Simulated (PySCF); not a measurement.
# C4H6N2 (2-methylimidazole) at 6 levels

We compute a comparison of 6 runs (CAM-B3LYP/def2-SVP, M06-2X/def2-SVP, SVWN5/def2-SVP, revPBE/def2-SVP, wB97M-V/def2-SVP, CCSD(T)/def2-SVP) of C4H6N2 (2-methylimidazole). 

The results are computed with PySCF 2.14.0.

1 further run of the same task is left out (set aside as unsound or not needed).

### Step 1. The structure to begin with

The species is C4H6N2 (12 atoms), meant as a singlet with charge 0. As SMILES, `Cc1ncc[nH]1`. The shape is that of a GFN2-xTB optimisation.

Bond lengths: C1–C2 1.484 Å, C2–N3 1.305 Å, N3–C4 1.360 Å, C4–C5 1.362 Å, C2–N6 1.361 Å, C5–N6 1.369 Å, C1–H7 1.085 Å, C1–H8 1.090 Å, C1–H9 1.090 Å, C4–H10 1.071 Å, C5–H11 1.070 Å, N6–H12 1.007 Å. Some angles: C1–C2–N3 126.1°, C1–C2–N6 122.9°, N3–C2–N6 111.0°, C2–N3–C4 106.3°, N3–C4–C5 110.1°, C4–C5–N6 105.5°, C2–N6–C5 107.1°, C2–C1–H7 108.8°, C2–C1–H8 110.7°, C2–C1–H9 110.7°.

### Step 2. The energy at CAM-B3LYP/def2-SVP (run 1)

calc.py

```python
from pyscf import gto, dft

molecule = gto.M(
    atom=[
    ('C', (-0.907070, -0.708680, 1.493880)),
    ('C', (-0.051250, -0.184530, 0.400730)),
    ('N', (1.253130, -0.142590, 0.397330)),
    ('C', (1.614750, 0.410690, -0.791740)),
    ('C', (0.506720, 0.710780, -1.525300)),
    ('N', (-0.558210, 0.326280, -0.754840)),
    ('H', (-0.270120, -1.091950, 2.284430)),
    ('H', (-1.546780, -1.512610, 1.130330)),
    ('H', (-1.541340, 0.079790, 1.898420)),
    ('H', (2.647320, 0.554510, -1.037650)),
    ('H', (0.383390, 1.147580, -2.494550)),
    ('H', (-1.530550, 0.410730, -1.001020)),
],
    basis='def2-svp',
    charge=0,
    verbose=3,
    max_memory=1860,
    spin=0,
)

mf = dft.RKS(molecule, xc='cam-b3lyp')
mf.grids.level = 5
mf.conv_tol = 1e-10
mf.kernel()
if not mf.converged:
    mf = mf.newton().run(mf.mo_coeff, mf.mo_occ)

energy = mf.e_tot
print('Final energy', energy)
```

Command:

```console
OMP_NUM_THREADS=1 python calc.py
```

Standard output:

```text
converged SCF energy = -265.20770017868
Final energy -265.20770017868006
```

Wall time 62 s (1 thread of Intel Xeon at 2.70GHz, shared host); peak memory 0.62 GiB.

### Step 3. A single-point energy at M06-2X/def2-SVP (run 2)

input.py

```python
from pyscf import gto, dft

mol = gto.M(
    atom='''
C     -0.907070    -0.708680     1.493880
C     -0.051250    -0.184530     0.400730
N      1.253130    -0.142590     0.397330
C      1.614750     0.410690    -0.791740
C      0.506720     0.710780    -1.525300
N     -0.558210     0.326280    -0.754840
H     -0.270120    -1.091950     2.284430
H     -1.546780    -1.512610     1.130330
H     -1.541340     0.079790     1.898420
H      2.647320     0.554510    -1.037650
H      0.383390     1.147580    -2.494550
H     -1.530550     0.410730    -1.001020
''',
    spin=0,
    charge=0,
    verbose=3,
    basis='def2-svp',
    max_memory=1860,
)

mf = dft.RKS(mol)
mf.xc = 'm06-2x'
mf.conv_tol = 1e-10
mf.grids.level = 5
mf.kernel()
if not mf.converged:
    mf = mf.newton().run(mf.mo_coeff, mf.mo_occ)

e_final = mf.e_tot
print('Final energy', e_final)
```

Command:

```console
OMP_NUM_THREADS=1 python input.py
```

Standard output:

```text
converged SCF energy = -265.226363001989
Final energy -265.2263630019887
```

Run time: 74 s. Hardware: 1 thread of Intel Xeon at 2.70GHz, shared host; peak memory 0.68 GiB.

Run 3 isn't shown in full; the table further down has it.

### Step 4. A single-point energy at revPBE/def2-SVP (run 4)

input.py

```python
# Cc1ncc[nH]1
from pyscf import gto, dft

mol = gto.Mole()
mol.atom = '''
C     -1.714114    -1.339211     2.823024
C     -0.096848    -0.348711     0.757270
N      2.368072    -0.269456     0.750845
C      3.051435     0.776092    -1.496172
C      0.957562     1.343180    -2.882399
N     -1.054864     0.616580    -1.426441
H     -0.510453    -2.063486     4.316947
H     -2.922991    -2.858419     2.136014
H     -2.912710     0.150781     3.587494
H      5.002710     1.047872    -1.960874
H      0.724502     2.168612    -4.714016
H     -2.892320     0.776167    -1.891654
'''
mol.verbose = 3
mol.max_memory = 1860
mol.basis = 'def2-svp'
mol.unit = 'bohr'
mol.build()

myscf = dft.RKS(mol)
myscf.xc = 'revpbe'
myscf.conv_tol = 1e-10
myscf.grids.level = 5
myscf.kernel()
if not myscf.converged:
    myscf = myscf.newton().run(myscf.mo_coeff, myscf.mo_occ)

etot = myscf.e_tot
print('E(%s) = %.9f' % ('REVPBE', etot))
```

Command:

```console
OMP_NUM_THREADS=1 python input.py
```

Standard output:

```text
converged SCF energy = -265.275924515693
E(REVPBE) = -265.275924516
```

Run time: 41 s. Hardware: 1 thread of Intel Xeon at 2.70GHz, shared host; peak memory 0.62 GiB.

Run 5 isn't shown in full; the table further down has it.

### Step 5. The energy at CCSD(T)/def2-SVP (run 6)

run.py

```python
from pyscf import gto, cc

mol = gto.M(
    atom='''
C   -0.907070  -0.708680   1.493880
C   -0.051250  -0.184530   0.400730
N    1.253130  -0.142590   0.397330
C    1.614750   0.410690  -0.791740
C    0.506720   0.710780  -1.525300
N   -0.558210   0.326280  -0.754840
H   -0.270120  -1.091950   2.284430
H   -1.546780  -1.512610   1.130330
H   -1.541340   0.079790   1.898420
H    2.647320   0.554510  -1.037650
H    0.383390   1.147580  -2.494550
H   -1.530550   0.410730  -1.001020
''',
    max_memory=1860,
    spin=0,
    verbose=3,
    basis='def2-svp',
)

mf = mol.RHF()
mf.conv_tol = 1e-10
mf.kernel()
if not mf.converged:
    mf = mf.newton().run(mf.mo_coeff, mf.mo_occ)

mycc = cc.CCSD(mf, frozen=6)
mycc.kernel()
e_t = mycc.ccsd_t()
etot = mycc.e_tot + e_t
print('Final energy', etot)
```

Command:

```console
OMP_NUM_THREADS=1 python run.py
```

Standard output:

```text
converged SCF energy = -263.665003520381
E(CCSD) = -264.5607069573337  E_corr = -0.8957034369531751
CCSD(T) correction = -0.0347378529236703
Final energy -264.5954448102574
```

Wall time 2.7 min (1 thread of Intel Xeon at 2.70GHz, shared host); peak memory 1.4 GiB.

### Step 6. All runs side by side

```tsv
run	level	nlc grid	integration grid	energy (Eh)	dipole moment (D) of the reference	HOMO energy (eV)	LUMO energy (eV)	wall time
1	CAM-B3LYP/def2-SVP	–	5	-265.207700	3.66	-7.52	2.23	62 s
2	M06-2X/def2-SVP	–	5	-265.226363	3.68	-7.41	2.01	74 s
3	SVWN5/def2-SVP	–	5	-263.041473	3.63	-5.37	-0.15	28 s
4	revPBE/def2-SVP	–	5	-265.275925	3.53	-5.16	0.10	41 s
5	wB97M-V/def2-SVP	1	5	-265.237443	3.66	-8.44	3.16	3.7 min
6	CCSD(T)/def2-SVP	–	–	-264.595445	3.80	-8.42	4.51	2.7 min
```

### Step 7. Outcome

```
                                          quantity          value
                               run 6: total energy  -264.59544 Eh
       run 6: dipole moment (Hartree–Fock density)         3.80 D
        run 6: HOMO energy (Hartree–Fock orbitals)       -8.42 eV
        run 6: LUMO energy (Hartree–Fock orbitals)        4.51 eV
      run 6: HOMO–LUMO gap (Hartree–Fock orbitals)       12.94 eV
run 6: correlation energy (6 core orbitals frozen)     -930.4 mEh
                             run 6: (T) correction     -34.74 mEh
                              run 6: T1 diagnostic          0.012
```

In words: Over runs 1, 2, 3, 4, 5 the dipole moment (its size) runs from 3.53 D (revPBE/def2-SVP) to 3.68 D (M06-2X/def2-SVP). Over runs 1, 2, 3, 4, 5 the HOMO–LUMO gap runs from 5.22 eV (SVWN5/def2-SVP) to 11.60 eV (wB97M-V/def2-SVP). Totals of different functionals can't be ranked against each other. All runs together took 9.8 min, the longest 3.7 min.
